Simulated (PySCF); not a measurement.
**MP2/pc-1 run of C4H5N ((Z)-2-Butenenitrile)**

What is the vertical ionisation energy of C4H5N ((Z)-2-Butenenitrile) at MP2/pc-1? The job is set up through a Python script.

The results are computed with PySCF 2.14.0.

## 1. The structure to begin with

The species is C4H5N (10 atoms), meant as a singlet with charge 0. SMILES: `C/C=C\C#N`. The shape is that of a GFN2-xTB optimisation.

Bond lengths: C1–C2 1.491 Å, C2–C3 1.335 Å, C3–C4 1.408 Å, C4–N5 1.147 Å, C1–H6 1.090 Å, C1–H7 1.090 Å, C1–H8 1.086 Å, C2–H9 1.081 Å, C3–H10 1.081 Å. Some angles: C1–C2–C3 123.9°, C2–C3–C4 122.6°, C3–C4–N5 179.7°, C1–C2–H9 117.2°, C3–C2–H9 118.9°, C2–C1–H6 110.5°, C2–C1–H7 110.4°, C2–C1–H8 111.2°, C2–C3–H10 122.1°, C4–C3–H10 115.3°.

## 2. A single-point energy at MP2/pc-1

job.py reads:

```python
from pyscf import gto, scf, mp

mol = gto.Mole()
mol.atom = '''
C       -0.889760      -0.855490       0.376970
C        0.468560      -0.287070       0.612380
C        1.003850       0.690800      -0.121240
C        0.325330       1.286140      -1.201710
N       -0.221440       1.772760      -2.085130
H       -1.645010      -0.071370       0.426740
H       -0.950860      -1.291900      -0.620250
H       -1.127960      -1.621430       1.109570
H        1.043820      -0.702670       1.428180
H        1.993470       1.080210       0.074490
'''
mol.spin = 0
mol.verbose = 3
mol.basis = 'pc-1'
mol.max_memory = 1860
mol.build()

mf = scf.RHF(mol)
mf.conv_tol = 1e-10
mf.kernel()
if not mf.converged:
    mf = mf.newton().run(mf.mo_coeff, mf.mo_occ)

pt = mp.MP2(mf, frozen=5).run()
e_tot = pt.e_tot
print(f'total energy: {e_tot:.8f} hartree')
```

Launch:

```sh
$ OMP_NUM_THREADS=1 python job.py
```

The log of the run:

```text
converged SCF energy = -208.752960235634
E(RMP2) = -209.438491077888  E_corr = -0.685530842253492
E(SCS-RMP2) = -209.427657794233  E_corr = -0.674697558599118
total energy: -209.43849108 hartree
```

Wall time 1.3 s (1 thread of AMD EPYC 9R45 (Zen 5), shared host); peak memory 0.24 GiB.

## 3. The doublet cation, same level

input.py reads:

```python
from pyscf import gto, scf, mp

system = gto.M(
    atom='''
C       -0.889760      -0.855490       0.376970
C        0.468560      -0.287070       0.612380
C        1.003850       0.690800      -0.121240
C        0.325330       1.286140      -1.201710
N       -0.221440       1.772760      -2.085130
H       -1.645010      -0.071370       0.426740
H       -0.950860      -1.291900      -0.620250
H       -1.127960      -1.621430       1.109570
H        1.043820      -0.702670       1.428180
H        1.993470       1.080210       0.074490
''',
    max_memory=1860,
    spin=1,
    verbose=3,
    basis='pc-1',
    charge=1,
)

mf = scf.UHF(system)
mf.conv_tol = 1e-10
mf.kernel()
if not mf.converged:
    mf = mf.newton().run(mf.mo_coeff, mf.mo_occ)

pt = mp.MP2(mf, frozen=5).run()
etot = pt.e_tot
print(f'total energy: {etot:.8f} hartree')
```

Launch:

```sh
$ OMP_NUM_THREADS=1 python input.py
```

The log of the run:

```text
converged SCF energy = -208.418223219489  <S^2> = 0.89969589  2S+1 = 2.1444775
E(UMP2) = -209.043361604472  E_corr = -0.625138384982638
E(SCS-UMP2) = -209.034300200353  E_corr = -0.616076980864408
total energy: -209.04336160 hartree
```

Wall time 2.5 s (1 thread of AMD EPYC 9R45 (Zen 5), shared host); peak memory 0.25 GiB.

## 4. Outcome

At MP2/pc-1, 5 core orbitals frozen:

| quantity | value |
| --- | --- |
| singlet C4H5N: total energy | -209.43849 Eh |
| singlet C4H5N: dipole moment (Hartree–Fock density) | 4.50 D |
| singlet C4H5N: HOMO energy (Hartree–Fock orbitals) | -10.41 eV |
| singlet C4H5N: LUMO energy (Hartree–Fock orbitals) | 2.31 eV |
| singlet C4H5N: HOMO–LUMO gap (Hartree–Fock orbitals) | 12.72 eV |
| singlet C4H5N: correlation energy (5 core orbitals frozen) | -685.5 mEh |
| doublet cation: total energy | -209.04336 Eh |
| doublet cation: HOMO energy (Hartree–Fock orbitals) (highest over α and β) | -18.69 eV |
| doublet cation: LUMO energy (Hartree–Fock orbitals) (lowest over α and β) | -7.92 eV |
| doublet cation: correlation energy (5 core orbitals frozen) | -625.1 mEh |
| doublet cation: ⟨S²⟩ of the reference determinant | 0.900 |
| vertical ionisation energy (to the doublet cation) | 10.752 eV |

The vertical ionisation energy comes to 10.75 eV (1037 kJ/mol). ⟨S²⟩ (doublet cation) is 0.90 where a pure doublet has 0.75: the reference is spin-contaminated. Mulliken charges (doublet cation) of the mean-field density run from -0.20 on C1 to +0.24 on H10.
